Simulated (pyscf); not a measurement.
# Addition across a multiple bond or ene-type step: HB=NH + CH₄ → H₂B–NH–CH₃

Gas phase, singlet surface, charge 0. Bonds broken: C5–H6. Bonds formed: B1–H6, N2–C5. Single points on ωB97X-D3(BJ)/def2-SVP structures (PySCF, gas phase). Correlated levels are frozen-core, on RHF or UHF. ΔMP2 is the change of the MP2 total energy from the triple- to the quadruple-zeta basis.

Transition state (Å):

```xyz
9

B     -1.3485    -0.8143     0.5958
N     -2.0102    -0.1261    -0.3037
H     -1.5936    -1.6137     1.4685
H     -2.8934     0.1107    -0.7234
C      0.1480     0.7328    -0.9187
H     -0.0419    -0.5278     0.4899
H     -0.3261     1.1931    -0.0682
H     -0.1142    -0.2334    -1.3157
H      0.8607     1.3452    -1.4979
```

One imaginary mode, 1075i cm⁻¹; descent along it reached the two sides named, in the forms told below.

| bond | change | reactant side (Å) | saddle | product side |
|---|---|---|---|---|
| C5–H6 | breaks | 1.100 | 1.900 | 2.8 |
| B1–H6 | forms | 3.4 | 1.342 | 1.213 |
| N2–C5 | forms | 3.7 | 2.403 | 1.457 |

Electronic energies relative to the separated reactants (eV):

```tsv
level	barrier	reaction energy	reverse barrier
ωB97X-D3(BJ)/def2-TZVP	4.34	-0.78	5.12
PBE/def2-TZVP	3.61	-0.68	4.28
r²SCAN/def2-TZVP	3.84	-0.70	4.54
B3LYP-D3(BJ)/def2-TZVP	3.97	-0.64	4.62
PBE0-D3(BJ)/def2-TZVP	3.99	-0.84	4.83
M06-2X/def2-TZVP	4.33	-0.73	5.06
ωB97M-D3(BJ)/def2-TZVP	4.27	-0.65	4.93
HF/def2-TZVP	5.25	-0.66	5.91
MP2/def2-QZVPP	4.41	-0.58	4.98
CCSD/def2-TZVPP	4.38	-0.66	5.04
CCSD(T)/def2-TZVPP	4.02	-0.63	4.65
CCSD(T)/def2-TZVPP + ΔMP2(QZVPP)	4.01	-0.63	4.64
```

With CCSD(T)/def2-TZVPP + ΔMP2(QZVPP) energies and thermal terms (ideal gas, 1 atm, RRHO with modes under 100 cm⁻¹ raised to 100, one conformer, R ln 2 for chiral ones without a mode under 150 cm⁻¹), in eV:

```json
[
 {"T (K)": "298", "ΔH‡": "3.91", "ΔG‡": "4.29", "ΔH": "-0.52", "ΔG": "-0.13"},
 {"T (K)": "600", "ΔH‡": "3.92", "ΔG‡": "4.67", "ΔH": "-0.54", "ΔG": "+0.27"},
 {"T (K)": "900", "ΔH‡": "3.94", "ΔG‡": "5.04", "ΔH": "-0.52", "ΔG": "+0.68"},
 {"T (K)": "1200", "ΔH‡": "3.97", "ΔG‡": "5.40", "ΔH": "-0.49", "ΔG": "+1.08"}
]
```

On the product side the descent ends in a point that may be a rotor saddle (no frequency run), 0.06 eV over the lowest minimum found and 5.05 eV under the saddle at ωB97X-D3(BJ)/def2-TZVP. From the product side, [H₂B–NH]• + CH₃• lies, by one bond made or cut, 0.53 eV under this saddle at ωB97M-D3(BJ)/def2-TZVP. The same reactants have a lower exit, to H₃C–BH–NH₂ (barrier +2.07 eV at ωB97M-D3(BJ)/def2-TZVP, against +4.27 eV here). H₂B–NH–CH₃ lies 0.78 eV over its isomer H₃C–BH–NH₂ (electronic energy, ωB97M-D3(BJ)/def2-TZVP). This is the saddle that the search found; another between the same sides may lie lower. The saddle was optimised, and its frequencies computed, on a restricted (spin-paired) solution that is unstable towards spin polarisation. Biradical character is therefore likely, the spin-polarised surface may have a different saddle or none here, and the barriers hold only for this restricted structure. The CCSD(T) − MP2 part came from the unnamed code, without density fitting, on the same reference. The largest closed-shell T1 diagnostic is 0.046, which may signal static correlation.
